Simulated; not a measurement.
Input file:

```yaml
crystal:
  periodic: [false, false, false]
  atoms:
    - {symbol: Al, position_ang: [0.000000, -0.090774, 0.000000]}
    - {symbol: H, position_ang: [0.000000, 1.214967, -1.380827]}
    - {symbol: H, position_ang: [0.000000, 1.214968, 1.380826]}
basis:
  gaussian: {orbitals: "6-31++G**"}
total_charge: -1
magnetization: {spin_polarized: false}
correlation: {method: ccsd_t, frozen_orbitals: {Al: 0}}
accuracy: high
```

```sh
$ dft run in.yaml --threads 1 --pin off --events-out ev --progress --plain --max-ram 2393MiB
```

(1) One thing in this input was set wrong on purpose, beside settings that are merely unusual. What is the gravest fault, and what does the program do?

Results:

(1) Wrong frozen-orbital counts. How the run ends: refused.
```
Error: "frozen_orbitals" has no count for H
```

Run time: the CCSD(T)/6-31++G** run behind this (3 atoms in its input) lasted 0.03 s of wall time on one thread of Arm Neoverse V1. The host was shared, so the time is rough. The program was a development build.
